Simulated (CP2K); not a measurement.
# PBE0/6-31G(d) (spherical functions) run of C2F4 (tetrafluoroethylene), part 2 of 2

CP2K 2026.2.

## 3. The doublet cation, same level

Contents of molecule.xyz:

```xyz
6

F      1.169200    -1.134500    -0.708000
C      0.202500    -0.640200     0.025700
F     -0.337500    -1.520600     0.832300
C     -0.188400     0.618800    -0.041100
F      0.351500     1.499300    -0.847600
F     -1.155200     1.113100     0.692600
```

Contents of job.inp:

```
&GLOBAL
  PROJECT_NAME job
  RUN_TYPE ENERGY
  PRINT_LEVEL MEDIUM
&END GLOBAL

&FORCE_EVAL
  METHOD QS
  &DFT
    BASIS_SET_FILE_NAME ./6_31gs.basis
    POTENTIAL_FILE_NAME POTENTIAL
    CHARGE 1
    MULTIPLICITY 2
    UNRESTRICTED_KOHN_SHAM T
    ! Quickstep
    &QS
      METHOD GAPW
      EPS_DEFAULT 1.0E-10
    &END QS
    ! plane-wave cutoff in Ry
    &MGRID
      CUTOFF 280
      REL_CUTOFF 50
      NGRIDS 4
    &END MGRID
    ! no periodic images
    &POISSON
      PERIODIC NONE
      POISSON_SOLVER MULTIPOLE
    &END POISSON
    ! SCF settings
    &SCF
      SCF_GUESS ATOMIC
      EPS_SCF 1.0E-07
      MAX_SCF 150
      ADDED_MOS 10
      &DIAGONALIZATION
        ALGORITHM STANDARD
      &END DIAGONALIZATION
      &MIXING
        METHOD DIRECT_P_MIXING
        ALPHA 0.4
      &END MIXING
    &END SCF
    ! functional
    &XC
      &XC_FUNCTIONAL
        &HYB_GGA_XC_PBEH
        &END HYB_GGA_XC_PBEH
      &END XC_FUNCTIONAL
      &HF
        FRACTION 0.25
        &SCREENING
          EPS_SCHWARZ 1.0E-10
        &END SCREENING
        &MEMORY
          MAX_MEMORY 1050
        &END MEMORY
      &END HF
    &END XC
    ! extra output
    &PRINT
      &MOMENTS
        PERIODIC F
        REFERENCE COM
        MAX_MOMENT 1
      &END MOMENTS
      &MO ON
        ENERGIES T
        OCCUPATION_NUMBERS T
        NDIGITS 6
        &EACH
          QS_SCF 0
        &END EACH
        ADD_LAST NUMERIC
      &END MO
      &LOWDIN ON
      &END LOWDIN
      &HIRSHFELD OFF
      &END HIRSHFELD
    &END PRINT
  &END DFT
  ! structure
  &SUBSYS
    ! box in angstrom
    &CELL
      ABC 9.3 10 8.7
      PERIODIC NONE
    &END CELL
    &TOPOLOGY
      COORD_FILE_NAME molecule.xyz
      COORD_FILE_FORMAT XYZ
      &CENTER_COORDINATES
      &END CENTER_COORDINATES
    &END TOPOLOGY
    &KIND F
      BASIS_SET 6-31Gs
      POTENTIAL ALL
      LEBEDEV_GRID 194
      RADIAL_GRID 100
    &END KIND
    &KIND C
      BASIS_SET 6-31Gs
      POTENTIAL ALL
      LEBEDEV_GRID 194
      RADIAL_GRID 100
    &END KIND
  &END SUBSYS
&END FORCE_EVAL
```

Run with:

```sh
$ OMP_NUM_THREADS=1 cp2k.psmp -i job.inp -o job.out
```

The log of the run:

```text
CP2K| version string:                                       CP2K version 2026.2
 CP2K| Input file name                                                   job.inp

 GLOBAL| Basis set file name                                      ./6_31gs.basis
 GLOBAL| Potential file name                                           POTENTIAL
 GLOBAL| Coordinate file name                                       molecule.xyz
 GLOBAL| Method name                                                        CP2K
 GLOBAL| Project name                                                        job
 GLOBAL| Run type                                                         ENERGY
 GLOBAL| FFT library                                                       FFTW3
 GLOBAL| Diagonalization library                                       ScaLAPACK
 GLOBAL| Global print level                                               MEDIUM
 GLOBAL| Total number of message passing processes                             1
 GLOBAL| Number of threads for this process                                    1
 GLOBAL| CPU model name                                            AMD EPYC 9R14

 CELL| Volume [angstrom^3]:                                           809.100000
 CELL| Vector a [angstrom]:       9.300     0.000     0.000   |a| =     9.300000
 CELL| Vector b [angstrom]:       0.000    10.000     0.000   |b| =    10.000000
 CELL| Vector c [angstrom]:       0.000     0.000     8.700   |c| =     8.700000
 CELL| Angle (b,c), alpha [degree]:                                    90.000000
 CELL| Angle (a,c), beta  [degree]:                                    90.000000
 CELL| Angle (a,b), gamma [degree]:                                    90.000000
 CELL| Numerically orthorhombic:                                             YES
 CELL| Periodicity                                                          NONE

 GENERATE|  Preliminary Number of Bonds generated:                             0
 GENERATE|  Achieved consistency in connectivity generation.

 PW_GRID| Information for grid number                                          1
 PW_GRID| Cutoff [a.u.]                                                     31.8
 PW_GRID| spherical cutoff:                                                   NO
 PW_GRID|   Bounds   1              0      49                Points:          50
 PW_GRID|   Bounds   2              0      49                Points:          50
 PW_GRID|   Bounds   3              0      49                Points:          50
 PW_GRID| Volume element (a.u.^3)  0.4368E-01     Volume (a.u.^3)      5460.0775
 PW_GRID| Grid span                                                    HALFSPACE

 DFT| Spin unrestricted (spin-polarized) Kohn-Sham calculation               UKS
 DFT| Multiplicity                                                             2
 DFT| Number of spin states                                                    2
 DFT| Charge                                                                   1
 DFT| Self-interaction correction (SIC)                                       NO
 DFT| Cutoffs: density                                              1.000000E-10
 DFT|          gradient                                             1.000000E-10
 DFT|          tau                                                  1.000000E-10
 DFT|          cutoff_smoothing_range                               0.000000E+00
 DFT| XC density smoothing                                                  NONE
 DFT| XC derivatives                                                          PW

 FUNCTIONAL| HYB_GGA_XC_PBEH:
 FUNCTIONAL| {scale=1.000, spin-polarized}

[... 197 lines left out ...]
  Step     Update method      Time    Convergence         Total energy    Change
[... 1 line left out ...]
  Decoupling Energy:                                               0.0983337954
[... 2 lines left out ...]
  Decoupling Energy:                                               0.0985774809
[... 1 line left out ...]
  Decoupling Energy:                                               0.0980728849
[... 1 line left out ...]
  Decoupling Energy:                                               0.0979715314
[... 1 line left out ...]
  Decoupling Energy:                                               0.0979254963
[... 1 line left out ...]
  Decoupling Energy:                                               0.0979468952
[... 1 line left out ...]
  Decoupling Energy:                                               0.0978977909
[... 1 line left out ...]
  Decoupling Energy:                                               0.0979158197
[... 1 line left out ...]
  Decoupling Energy:                                               0.0979105163
[... 1 line left out ...]
  Decoupling Energy:                                               0.0979110943
[... 1 line left out ...]
  Decoupling Energy:                                               0.0979111661
[... 1 line left out ...]
  Decoupling Energy:                                               0.0979110568
[... 1 line left out ...]
  Decoupling Energy:                                               0.0979110123
[... 1 line left out ...]
  Decoupling Energy:                                               0.0979110459
[... 1 line left out ...]
  Decoupling Energy:                                               0.0979110463
[... 1 line left out ...]
  Decoupling Energy:                                               0.0979110431
[... 2 lines left out ...]
  *** SCF run converged in    16 steps ***

  Electronic density on regular grids:        -31.3354361275       15.6645638725
  Core density on regular grids:               48.0000000000        0.0000000000
  Hard and soft densities (Lebedev):          -59.3027437772      -43.6380496309
  Total Rho_soft + Rho1_hard - Rho1_soft      -47.0001302738
  Total charge density (r-space):               0.9998697262
  Total Rho_soft + Rho0_soft (g-space):         0.9998693990

  Overlap energy of the core charge distribution:               0.00000632377293
  Self energy of the core charge distribution:               -476.47905197729517
  Core Hamiltonian energy:                                    -34.21194206809799
  Hartree energy:                                              65.71584407456130
  Exchange-correlation energy:                                -13.45905839346237
  Hartree-Fock Exchange energy:                               -12.53424055158919

  GAPW| Exc from hard and soft atomic rho1:                   -25.80711165642765
  GAPW| local Eh = 1 center integrals:                         22.09728151697114

  Total energy:                                              -474.67827273156701

 MO| ALPHA EIGENVALUES AND OCCUPATION NUMBERS
 MO|
 MO|  Index      Eigenvalue [a.u.]        Eigenvalue [eV]             Occupation
 MO|      1             -25.140338            -684.103394               1.000000
 MO|      2             -25.140276            -684.101710               1.000000
 MO|      3             -25.140266            -684.101439               1.000000
[... 30 lines of this table left out ...]
 MO|     34               0.248401               6.759333               0.000000
 MO| Sum:                                                              24.000000
 MO| E(Fermi):           -0.595815 a.u.        -16.212939 eV
 MO| Band gap:            0.303966 a.u.          8.271323 eV

 MO| BETA EIGENVALUES AND OCCUPATION NUMBERS
 MO|
 MO|  Index      Eigenvalue [a.u.]        Eigenvalue [eV]             Occupation
 MO|      1             -25.136729            -684.005193               1.000000
 MO|      2             -25.136667            -684.003494               1.000000
 MO|      3             -25.136656            -684.003207               1.000000
[... 29 lines of this table left out ...]
 MO|     33               0.238609               6.492877               0.000000
 MO| Sum:                                                              23.000000
 MO| E(Fermi):           -0.727315 a.u.        -19.791252 eV
 MO| Band gap:            0.261415 a.u.          7.113461 eV

  Integrated spin density:                                          0.9999892947
  Integrated absolute spin density:                                 1.0471668481
  Ideal and single determinant S**2 :                    0.750000       0.751425

 !-----------------------------------------------------------------------------!
                     Mulliken Population Analysis

 #  Atom  Element  Kind  Atomic population (alpha,beta) Net charge  Spin moment
       1     F        1         4.604994     4.523131    -0.128125     0.081863
       2     C        2         2.789965     2.453676     0.756359     0.336289
       3     F        1         4.605030     4.523183    -0.128214     0.081847
       4     C        2         2.789977     2.453682     0.756341     0.336295
       5     F        1         4.605017     4.523169    -0.128186     0.081848
       6     F        1         4.605017     4.523158    -0.128175     0.081859
 # Total charge and spin       24.000000    23.000000     1.000000     1.000000

 !-----------------------------------------------------------------------------!

 LOWDIN POPULATION ANALYSIS

 #  Atom  Element  Kind  Atomic population (alpha,beta) Net charge  Spin moment
       1     F        1         4.501179     4.407680     0.091141     0.093499
       2     C        2         2.997599     2.684582     0.317819     0.313016
       3     F        1         4.501216     4.407734     0.091051     0.093482
       4     C        2         2.997595     2.684569     0.317836     0.313026
       5     F        1         4.501200     4.407717     0.091083     0.093484
       6     F        1         4.501211     4.407718     0.091071     0.093493
 # Total charge and spin       24.000000    23.000000     1.000000     1.000000

 ELECTRIC/MAGNETIC MOMENTS
  Reference Point [Bohr]              8.78724921      9.44857207      8.22025009
  Charges
    Electronic=    -47.00000000    Core=    48.00000000    Total=     1.00000000
  Dipoles are based on the traditional operator.
  Dipole moment [Debye]
    X=  0.4680981E-03 Y= -0.2198357E-03 Z= -0.3144194E-03  Total=      0.0006052

 ENERGY| Total FORCE_EVAL ( QS ) energy [hartree]           -474.678272731567006

 MEMORY| Estimated peak process memory [MiB]                                 698

 -------------------------------------------------------------------------------
 ----                             MULTIGRID INFO                            ----
 -------------------------------------------------------------------------------
 count for grid        1:           3503          cutoff [a.u.]          140.00
 count for grid        2:            420          cutoff [a.u.]           46.67
 count for grid        3:             75          cutoff [a.u.]           15.56
 count for grid        4:              8          cutoff [a.u.]            5.19
 total gridlevel count  :           4006

 -------------------------------------------------------------------------------
 -                                                                             -
 -                                T I M I N G                                  -
 -                                                                             -
 -------------------------------------------------------------------------------
 SUBROUTINE                       CALLS  ASD         SELF TIME        TOTAL TIME
                                MAXIMUM       AVERAGE  MAXIMUM  AVERAGE  MAXIMUM
 CP2K                                 1  1.0    0.017    0.017   23.862   23.862
 qs_energies                          1  2.0    0.000    0.000   23.624   23.624
 scf_env_do_scf                       1  3.0    0.000    0.000   23.423   23.423
 scf_env_do_scf_inner_loop           16  4.0    0.001    0.001   23.423   23.423
 qs_ks_update_qs_env                 16  5.0    0.000    0.000   21.699   21.699
 rebuild_ks_matrix                   16  6.0    0.000    0.000   21.698   21.698
 qs_ks_build_kohn_sham_matrix        16  7.0    0.003    0.003   21.697   21.697
 qs_vxc_create                       16  8.0    0.000    0.000    9.135    9.135
 xc_vxc_pw_create                    16  9.0    0.172    0.172    9.134    9.134
 calculate_vxc_atom                  16  8.0    0.860    0.860    7.720    7.720
 fft_wrap_pw1pw2                    554 10.3    0.004    0.004    6.342    6.342
 xc_rho_set_and_dset_create          16 10.0    0.178    0.178    6.221    6.221
 xc_functional_eval                 208 10.1    0.001    0.001    6.098    6.098
 libxc_lsd_eval                     208 11.1    6.094    6.094    6.097    6.097
 fft_wrap_pw1pw2_140                356 11.8    0.144    0.144    6.086    6.086
 -------------------------------------------------------------------------------

 -------------------------------------------------------------------------------
```

Wall time 25 s (1 thread of AMD EPYC 9R14 (Zen 4), shared host); peak memory 0.68 GiB.

## 4. Outcome

What follows sums up all 2 parts.

Level: PBE0/6-31G* (spherical functions).

| quantity | value |
| --- | --- |
| singlet C2F4: total energy | -475.04168 Eh |
| singlet C2F4: dipole moment | 0.00 D |
| singlet C2F4: HOMO energy | -7.07 eV |
| singlet C2F4: LUMO energy | 1.29 eV |
| singlet C2F4: HOMO–LUMO gap | 8.35 eV |
| doublet cation: total energy | -474.67827 Eh |
| doublet cation: HOMO energy (highest over α and β) | -16.21 eV |
| doublet cation: LUMO energy (lowest over α and β) | -12.68 eV |
| doublet cation: ⟨S²⟩ | 0.751 |
| vertical ionisation energy (to the doublet cation) | 9.889 eV |

What this shows: The vertical ionisation energy comes to 9.89 eV (228 kcal/mol). The negative HOMO energy of the first species, 7.07 eV, lies 2.82 eV below that difference.
